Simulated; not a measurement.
**One elementary step**

Start structure (SiNH7S, closed shell), relaxed at PBE0-D4/def2-TZVP:

Si1  (-0.265, -0.145, 0.561)
H2  (1.146, -0.348, 0.142)
H3  (-1.129, -0.963, -0.340)
H4  (-0.667, 1.277, 0.422)
N5  (-0.359, -0.539, 2.237)
H6  (1.007, -0.161, -3.014)
S7  (0.212, 0.910, -2.868)
H8  (0.013, -1.416, 2.563)
H9  (-1.188, -0.294, 2.756)
H10  (1.232, 1.680, -2.460)
(Å)

The step: SiNH₅ ([NH2][SiH3]) + H₂S → SiNH₅S ([NH2][SiH2][SH]) + H₂; bonds formed: Si1–S7, H2–H6; bonds broken: Si1–H2, H6–S7. Basis: def2-TZVPP and def2-QZVPP; cores frozen in the correlated methods. Extrapolation: Hartree–Fock as exp(−7.88 √X), correlation as X^−2.97. Energies below are by CCSD(T) at an estimated basis limit (MP2 extrapolated from triple and quadruple zeta, plus CCSD(T) − MP2 in triple zeta).

Question: What are the electronic barrier and the energy of the step, from the start structure to the end structure? (To be estimated.)

Answer: Computed: Barrier 43.50 kcal/mol; step energy -11.26 kcal/mol (downhill); reverse barrier, their difference, 54.77 kcal/mol. Barrier and step energy count from the start structure, the reverse barrier from the end structure.

The saddle point: One imaginary mode of 1081i cm⁻¹.
```
  pair  start (Å)  saddle (Å)  end (Å)
Si1–S7       3.62        2.52     2.14
 H2–H6       3.16        1.07     0.75
Si1–H2       1.49        1.68     4.17
 H6–S7       1.34        1.58     3.22
```

Zero-point energy (harmonic, PBE0-D4): ZPE is 41.82 kcal/mol at the start and 41.71 kcal/mol at the saddle, so the barrier goes from 43.50 to 43.39 kcal/mol.

No T1 diagnostic of these runs exceeds 0.013.

Labels in which every atom is bracketed show which atoms are joined, not bond orders.

For scale, one of the runs: CCSD(T)/def2-TZVPP, 213 basis functions (an equivalent command: `dft run in.yaml --threads 4`). Hardware: 4 CPU threads, shared host. Wall time 32 s; peak host memory 2.8 GiB.
